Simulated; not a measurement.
Input for the program: R-B3LYP-D3(BJ)/def2-TZVP on C2H6O (SMILES CCO).

Input:
```yaml
crystal:
  periodic: [false, false, false]
  atoms:
    - {symbol: C, position_ang: [-0.86881997, 0.04460241, -0.05923304]}
    - {symbol: C, position_ang: [0.53910417, -0.41099599, -0.42695339]}
    - {symbol: O, position_ang: [1.43402479, 0.66452881, -0.59142925]}
    - {symbol: H, position_ang: [-1.50509045, -0.81725803, 0.11936807]}
    - {symbol: H, position_ang: [-0.84027793, 0.65437793, 0.83998460]}
    - {symbol: H, position_ang: [-1.30136105, 0.63628746, -0.86527442]}
    - {symbol: H, position_ang: [0.50606837, -1.02176848, -1.34159402]}
    - {symbol: H, position_ang: [0.96374261, -1.01762399, 0.37619799]}
    - {symbol: H, position_ang: [1.07260947, 1.26784987, -1.25032099]}
basis:
  gaussian:
    orbitals: def2-TZVP
hamiltonian:
  xc: b3lyp
  dispersion: d3bj
relax: {f_tol: 0.003, max_steps: 120}
scf: {lower_state_search: off}
```

Output:

```
Functional definition: B3LYP
[...]
these checks for a lower state are left out or cut short: stability, starts, cluster_reference, orbital_swaps, neighbouring_geometries, increment
integrals: 0.03 GiB planned
775 factors; their error is unknown
mean field: 0.39 GiB planned
mean field evaluation 1: about -4212.3332 eV, gradient 6.4e1 eV
mean field evaluation 2: about -4205.2054 eV, gradient 8.7e1 eV
mean field evaluation 4: about -4220.7081 eV, gradient 4.8e0 eV
mean field evaluation 8: about -4220.7515 eV, gradient 5.0e-2 eV
mean field evaluation 16: about -4220.7357 eV, gradient 1.0e-4 eV
mean field -4220.73566024 eV, -155.1091745963 hartree, gradient 8.0e-6 eV, S^2 0.000000; 0 other end points of the search recorded, 0 dependent functions left out
the calculation of the forces begins
reference -4220.73589456 eV, -155.1091832077 hartree; 13, 13 occupied and 116, 116 virtual orbitals, 775 factors
relax step   1: F+E_penalty+E_count = -4220.93037509 eV  Δ(F+E_penalty+E_count) = +0.000e0 eV  max|allowed force component| = 4.269e-1 eV/Å  Δτ_max = 0.0000 Å  (16 SCF iters, accepted)
these checks for a lower state are left out or cut short: stability, starts, cluster_reference, orbital_swaps, neighbouring_geometries, increment
integrals: 0.03 GiB planned
775 factors; their error is unknown
mean field: 0.39 GiB planned
mean field -4220.74285490 eV, -155.1094389954 hartree, gradient 1.9e-6 eV, S^2 0.000000; 0 other end points of the search recorded, 0 dependent functions left out
the calculation of the forces begins
reference -4220.74308962 eV, -155.1094476212 hartree; 13, 13 occupied and 116, 116 virtual orbitals, 775 factors
relax step   2: F+E_penalty+E_count = -4220.93712303 eV  Δ(F+E_penalty+E_count) = -6.748e-3 eV  max|allowed force component| = 2.098e-1 eV/Å  Δτ_max = 0.0189 Å  (20 SCF iters, accepted)
these checks for a lower state are left out or cut short: stability, starts, cluster_reference, orbital_swaps, neighbouring_geometries, increment
integrals: 0.03 GiB planned
775 factors; their error is unknown
mean field: 0.39 GiB planned
mean field evaluation 32: about -4220.7443 eV, gradient 1.7e-6 eV
mean field -4220.74432578 eV, -155.1094930491 hartree, gradient 1.9e-6 eV, S^2 0.000000; 0 other end points of the search recorded, 0 dependent functions left out
the calculation of the forces begins
reference -4220.74456046 eV, -155.1095016733 hartree; 13, 13 occupied and 116, 116 virtual orbitals, 775 factors
relax step   3: F+E_penalty+E_count = -4220.93844861 eV  Δ(F+E_penalty+E_count) = -1.326e-3 eV  max|allowed force component| = 8.043e-2 eV/Å  Δτ_max = 0.0105 Å  (20 SCF iters, accepted)
these checks for a lower state are left out or cut short: stability, starts, cluster_reference, orbital_swaps, neighbouring_geometries, increment
integrals: 0.03 GiB planned
775 factors; their error is unknown
mean field: 0.39 GiB planned
mean field -4220.74456941 eV, -155.1095020024 hartree, gradient 1.9e-6 eV, S^2 0.000000; 0 other end points of the search recorded, 0 dependent functions left out
the calculation of the forces begins
reference -4220.74480395 eV, -155.1095106216 hartree; 13, 13 occupied and 116, 116 virtual orbitals, 775 factors
relax step   4: F+E_penalty+E_count = -4220.93866871 eV  Δ(F+E_penalty+E_count) = -2.201e-4 eV  max|allowed force component| = 1.755e-2 eV/Å  Δτ_max = 0.0082 Å  (21 SCF iters, accepted)
these checks for a lower state are left out or cut short: stability, starts, cluster_reference, orbital_swaps, neighbouring_geometries, increment
integrals: 0.03 GiB planned
775 factors; their error is unknown
mean field: 0.39 GiB planned
mean field -4220.74464357 eV, -155.1095047277 hartree, gradient 1.9e-6 eV, S^2 0.000000; 0 other end points of the search recorded, 0 dependent functions left out
the calculation of the forces begins
reference -4220.74487802 eV, -155.1095133437 hartree; 13, 13 occupied and 116, 116 virtual orbitals, 775 factors
relax step   5: F+E_penalty+E_count = -4220.93872317 eV  Δ(F+E_penalty+E_count) = -5.446e-5 eV  max|allowed force component| = 1.383e-2 eV/Å  Δτ_max = 0.0063 Å  (21 SCF iters, accepted)
these checks for a lower state are left out or cut short: stability, starts, cluster_reference, orbital_swaps, neighbouring_geometries, increment
integrals: 0.03 GiB planned
775 factors; their error is unknown
mean field: 0.39 GiB planned
mean field -4220.74467971 eV, -155.1095060558 hartree, gradient 1.9e-6 eV, S^2 0.000000; 0 other end points of the search recorded, 0 dependent functions left out
the calculation of the forces begins
reference -4220.74491413 eV, -155.1095146708 hartree; 13, 13 occupied and 116, 116 virtual orbitals, 775 factors
relax step   6: F+E_penalty+E_count = -4220.93874371 eV  Δ(F+E_penalty+E_count) = -2.054e-5 eV  max|allowed force component| = 8.533e-3 eV/Å  Δτ_max = 0.0053 Å  (21 SCF iters, accepted)
these checks for a lower state are left out or cut short: stability, starts, cluster_reference, orbital_swaps, neighbouring_geometries, increment
integrals: 0.03 GiB planned
775 factors; their error is unknown
mean field: 0.39 GiB planned
mean field -4220.74470433 eV, -155.1095069607 hartree, gradient 1.9e-6 eV, S^2 0.000000; 0 other end points of the search recorded, 0 dependent functions left out
the calculation of the forces begins
reference -4220.74493877 eV, -155.1095155762 hartree; 13, 13 occupied and 116, 116 virtual orbitals, 775 factors
relax step   7: F+E_penalty+E_count = -4220.93874823 eV  Δ(F+E_penalty+E_count) = -4.520e-6 eV  max|allowed force component| = 2.013e-3 eV/Å  Δτ_max = 0.0026 Å  (21 SCF iters, accepted)
Total energy: -4220.93898267 eV, -155.1166465580 hartree
Atom 0 at    -0.868483     0.040920    -0.054455 Å, force     0.000848    -0.000501    -0.000981 eV/Å
Atom 1 at     0.535483    -0.405914    -0.425328 Å, force     0.000517     0.000545     0.001270 eV/Å
Atom 2 at     1.437829     0.685068    -0.586181 Å, force    -0.002013     0.000576    -0.001864 eV/Å
Atom 3 at    -1.518358    -0.822138     0.108702 Å, force    -0.000270    -0.000462     0.000138 eV/Å
Atom 4 at    -0.852019     0.640440     0.856915 Å, force     0.000419     0.000073     0.000233 eV/Å
Atom 5 at    -1.311576     0.643346    -0.852452 Å, force    -0.000282     0.000165    -0.000248 eV/Å
Atom 6 at     0.511113    -1.022746    -1.332625 Å, force    -0.000625    -0.000006     0.000299 eV/Å
Atom 7 at     0.963072    -1.016314     0.371277 Å, force    -0.000188    -0.000303    -0.000066 eV/Å
Atom 8 at     1.102939     1.257338    -1.285108 Å, force     0.001592    -0.000086     0.001218 eV/Å
Dipole moment:    -0.307076    -0.046419    -0.169558 e Å
Checks for a lower state left out: stability, starts, cluster_reference, orbital_swaps, neighbouring_geometries, increment
```

Self-consistency was reached.

Cost: roughly 17 core-seconds.
